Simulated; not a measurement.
`Cn1cccc1` → `[CH2]` (triplet) + `c1cc[nH]c1` at 600 K and 1 bar (formal loss of a carbene).

Program: an electronic-structure code. Geometries: PBE0-D4/def2-TZVP. ΔE: electronic, gas phase. CCSD(T)/CBS is the MP2 limit (def2-TZVPP, def2-QZVPP) plus CCSD(T) − MP2 in def2-TZVPP, frozen cores. This one scheme is used for every species. Triplets are unrestricted, without spin–orbit coupling.

```
          species  CCSD(T)/CBS energy (Eh)  H − E (kJ/mol)  S (J/(mol·K))
       `Cn1cccc1`               -249.15802           348.0          403.7
`[CH2]` (triplet)                -39.09499            66.5          220.8
     `c1cc[nH]c1`               -209.90399           261.9          339.7
```

H − E and S are ideal-gas, rigid-rotor, harmonic terms from PBE0-D4/def2-TZVP, with the whole ground term of open shells counted as degenerate. 1 Eh = 2625.50 kJ/mol, R = 8.31446 J/(mol·K).

Question: By hand: ΔE, ΔH, ΔS and ΔG.

Answer: ΔE = (-39.09499) + (-209.90399) − (-249.15802) = 0.15904 Eh = 417.6 kJ/mol. Δ(H − E) = 66.5 + 261.9 − 348.0 = -19.6, so ΔH = 398.0 kJ/mol. ΔS = 220.8 + 339.7 − 403.7 = 156.8 J/(mol·K). ΔG = 398.0 − 600 × (156.8)/1000 = 303.9 kJ/mol.

Question: By hand: the equilibrium constant, and the temperature at which ΔG would vanish if ΔH and ΔS stayed fixed.

Answer: log₁₀ K = −ΔG/(RT ln 10) = -26.5. ΔG = 0 at ΔH/ΔS = 2538 K, far beyond where these terms or the molecules hold.

The number of gas molecules changes by +1, which sets the sign of ΔS. A doubt of 5 kJ/mol in ΔE shifts log₁₀ K by 0.4 here. A triplet takes part, so the spin changes. These are equilibria of isolated gas molecules and say nothing of rates. Largest T1 diagnostic: 0.011 (customary marks: 0.02 for closed shells, 0.045 for open ones).

Wall times of runs on species here (3 to 13 atoms): PBE0-D4/def2-TZVPP single point (3 runs), 0.5 to 3 s each; PBE0-D4/def2-TZVP relaxation (3 runs), 2.4 to 25 s each; MP2/def2-QZVPP single point (2 runs), 19 to 36 s each; PBE0-D4/def2-TZVP vibrational analysis (3 runs), 1.9 s to 3.4 min each. They ran on 2 to 4 threads of AMD EPYC 7R13 or Arm Neoverse V2 (where recorded). Some hosts were shared, and the program was a development build.
